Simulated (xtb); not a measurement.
# GFN2-xTB run of CHNS (SMILES N=C=S)

Wanted: a geometry optimisation of CHNS. 

The results are computed with xtb 6.7.1 later snapshot.

5 further runs of the same task are left out: 5 set aside as unsound or not needed.

### Step 1. The structure to begin with

CHNS has 4 atoms, charge 0, and is taken as a singlet. As SMILES, `N=C=S`. All atoms were displaced at random from a relaxed shape. The run starts from this shape.

Bond lengths: N1–C2 1.108 Å, C2–S3 1.622 Å, N1–H4 0.984 Å. Angles: N1–C2–S3 171.4°, C2–N1–H4 131.1°.

### Step 2. A geometry optimisation at GFN2-xTB

Input file start.xyz:

```xyz
4
start
N     -0.24139     0.63404    -0.38764
C      0.26010    -0.19220     0.15341
S      1.16560    -1.23760     1.00177
H     -1.18341     0.76338    -0.64230
```

Started as:

```bash
$ xtb --opt vtight --chrg 0 --gfn 2 -P 1 -- start.xyz | tee xtb.out
```

Output:

```text
* xtb version 6.7.1
[...]
          :  # basis functions                  19          :
[...]
          :  # electrons                        16          :
[...]
          :  Hamiltonian                  GFN2-xTB          :
[...]
          :  net charge                          0          :
          :  unpaired electrons                  0          :
[...]
   *** convergence criteria satisfied after 11 iterations ***
[...]
   *** GEOMETRY OPTIMIZATION CONVERGED AFTER 15 ITERATIONS ***
[...]
   *** convergence criteria satisfied after 3 iterations ***
[...]
         ::                     SUMMARY                     ::
         :::::::::::::::::::::::::::::::::::::::::::::::::::::
         :: total energy              -8.790188983537 Eh    ::
         :: gradient norm              0.000017236599 Eh/a0 ::
         :: HOMO-LUMO gap              3.869001136455 eV    ::
         ::.................................................::
         :: SCC energy                -8.927812040752 Eh    ::
         :: -> isotropic ES            0.009590075700 Eh    ::
         :: -> anisotropic ES          0.000667798157 Eh    ::
         :: -> anisotropic XC          0.008087408013 Eh    ::
         :: -> dispersion             -0.001607198939 Eh    ::
         :: repulsion energy           0.137623057215 Eh    ::
         :: add. restraining           0.000000000000 Eh    ::
         :: total charge              -0.000000000000 e     ::
         :::::::::::::::::::::::::::::::::::::::::::::::::::::
[...]
         8        2.0000           -0.4037207             -10.9858 (HOMO)
         9                         -0.2615376              -7.1168 (LUMO)
[...]
     #   Z          covCN         q      C6AA      α(0)
     1   7          1.794    -0.223    26.701     7.654
     2   6          1.887     0.174    26.944     8.384
     3  16          0.999    -0.166   146.119    20.445
     4   1          0.861     0.215     1.032     1.591
[...]
     #   Z sym  total        # sym  WBO       # sym  WBO       # sym  WBO
 ---------------------------------------------------------------------------
     1   7      3.408 --     2      2.087     4      0.907     3      0.414
     2   6      3.952 --     1      2.087     3      1.855
     3  16      2.304 --     2      1.855     1      0.414
     4   1      0.954 --     1      0.907
 ---------------------------------------------------------------------------
[...]
molecular dipole:
                 x           y           z       tot (Debye)
 q only:       -0.661       0.381      -0.351
   full:       -0.866       0.360      -0.375       2.567
molecular quadrupole (traceless):
[...]
          | TOTAL ENERGY               -8.790188983537 Eh   |
          | GRADIENT NORM               0.000017236599 Eh/α |
          | HOMO-LUMO GAP               3.869001136455 eV   |
           -------------------------------------------------
[...]
```

Standard error:

```text
normal termination of xtb
```

It also wrote xtbopt.xyz:

```text
4
 energy: -8.790188983537 gnorm: 0.000017236599 xtb: 6.7.1
N           -0.27353356366151        0.61529053958294       -0.39321628002354
C            0.26839199829470       -0.25223586358957        0.22724794914679
S            1.20425928003270       -1.22772261727879        0.98501317814709
H           -1.19821771466589        0.83228794128542       -0.69380484727034
```

Run time: 0.042 s. Hardware: 1 thread of Arm Neoverse V1, shared host.

Step by step:

```
step  energy from the first frame kept (eV)
   0                                 0.0000
   1                                -0.5920
   2                                -0.6212
   3                                -0.6129
   4                                -0.6239
   5                                -0.6262
   6                                -0.6274
   7                                -0.6282
   8                                -0.6293
   9                                -0.6296
  10                                -0.6296
  11                                -0.6297
  12                                -0.6297
  13                                -0.6297
  14                                -0.6297
```

After the run. Bond lengths: N1–C2 1.196 Å, C2–S3 1.550 Å, N1–H4 0.996 Å. Angles: N1–C2–S3 169.6°, C2–N1–H4 137.3°.

### Step 3. What came out

Level: GFN2-xTB.

| quantity | value |
| --- | --- |
| total energy at the end | -8.79019 Eh |
| dipole moment | 2.57 D |
| HOMO energy | -10.99 eV |
| LUMO energy | -7.12 eV |
| HOMO–LUMO gap | 3.87 eV |
| dispersion energy | -4.22 kJ/mol |
| mean polarisability (D4 model) | 38.1 bohr³ |

In words: At the final geometry: Bond lengths: N1–C2 1.196 Å, C2–S3 1.550 Å, N1–H4 0.996 Å. Angles: N1–C2–S3 169.6°, C2–N1–H4 137.3°. The optimisation took 15 steps and changed the energy by -0.630 eV.
